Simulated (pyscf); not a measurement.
One four-centre exchange on the singlet surface with elements of a group swapped. ωB97M-D3(BJ)/def2-TZVP, kJ/mol, from the separated reactants. PySCF, gas phase, ωB97X-D3(BJ)/def2-SVP geometries.

```
step                                                          barrier  reaction energy  imaginary mode (i cm⁻¹)
------------------------------------------------------------  -------  ---------------  -----------------------
`[OH][PH][OH]` + `[GaH3]` → `[OH][PH][O][GaH2]` + `[H][H]`       36.2            -78.0                     1341
`[OH][AsH][OH]` + `[GaH3]` → `[OH][AsH][O][GaH2]` + `[H][H]`        ?                ?                     1352
```

Problem. Complete the blanks.

Solution. 
- `[OH][AsH][OH]` + `[GaH3]` → `[OH][AsH][O][GaH2]` + `[H][H]`, barrier: 39.4
- `[OH][AsH][OH]` + `[GaH3]` → `[OH][AsH][O][GaH2]` + `[H][H]`, reaction energy: -76.0

Row 1: On the reactant side the descent ends in an adduct with a Ga–O contact (not fully relaxed), 62.8 kJ/mol under the separated species and 87.9 kJ/mol under the saddle at ωB97X-D3(BJ)/def2-TZVP. On the product side the descent ends in H₂ lying beside the other product, whose Ga–P and Ga–O contacts are within that one molecule, 6.7 kJ/mol under the separated species and 128.5 kJ/mol under the saddle at ωB97X-D3(BJ)/def2-TZVP. Row 2: On the reactant side the descent ends in an adduct with a Ga–O contact, 68.6 kJ/mol under the separated species and 93.8 kJ/mol under the saddle at ωB97X-D3(BJ)/def2-TZVP. On the product side the descent ends in H₂ lying beside the other product, whose As–Ga and Ga–O contacts are within that one molecule, 6.2 kJ/mol under the separated species and 129.6 kJ/mol under the saddle at ωB97X-D3(BJ)/def2-TZVP. Each row is the saddle that its search found. Elements up to Kr have no core potential and no relativistic terms here.
